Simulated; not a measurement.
Isomers of C5H7N, relaxed with PBE0-D4/def2-TZVP; electronic energies, one conformer each and not always the lowest. Functionals use def2-TZVPP; CBS adds triple-zeta CCSD(T) − MP2 to the MP2 limit of def2-TZVPP and def2-QZVPP.

Task: Order them by energy at frozen-core CCSD(T)/CBS, lowest first. (Best estimate.)
A. `CC1=CN=CC1`
B. `Cc1ccc[nH]1`
C. `Cc1cc[nH]c1`
D. `Cn1cccc1`

Result: B (0.0 kcal/mol), C (1.3 kcal/mol), D (7.2 kcal/mol), A (16.6 kcal/mol).

Task: How do r2SCAN-D4, B3LYP, B3LYP-D4, PBE-D4 place them (kcal/mol, against `Cc1ccc[nH]1`)? (Best estimate.)

Result: The calculation gave: 
```json
{"isomer": "`Cn1cccc1`", "r2SCAN-D4": "7.4", "B3LYP": "6.9", "B3LYP-D4": "6.8", "PBE-D4": "7.3"}
{"isomer": "`CC1=CN=CC1`", "r2SCAN-D4": "19.3", "B3LYP": "18.2", "B3LYP-D4": "18.3", "PBE-D4": "18.8"}
{"isomer": "`Cc1cc[nH]c1`", "r2SCAN-D4": "1.4", "B3LYP": "1.3", "B3LYP-D4": "1.3", "PBE-D4": "1.2"}
```

B3LYP here is the variant with VWN-RPA as its local correlation; programs differ in this.

Wall-clock times of runs on species here (13 atoms): PBE-D4/def2-TZVPP single point (4 runs), 2.1 to 3.2 s each; CCSD(T)/def2-TZVPP single point (4 runs), 2.8 to 5.3 min each. They ran on 4 threads of various Arm Neoverse and Intel Xeon processors. The hosts were shared with other jobs. The program was a development build.
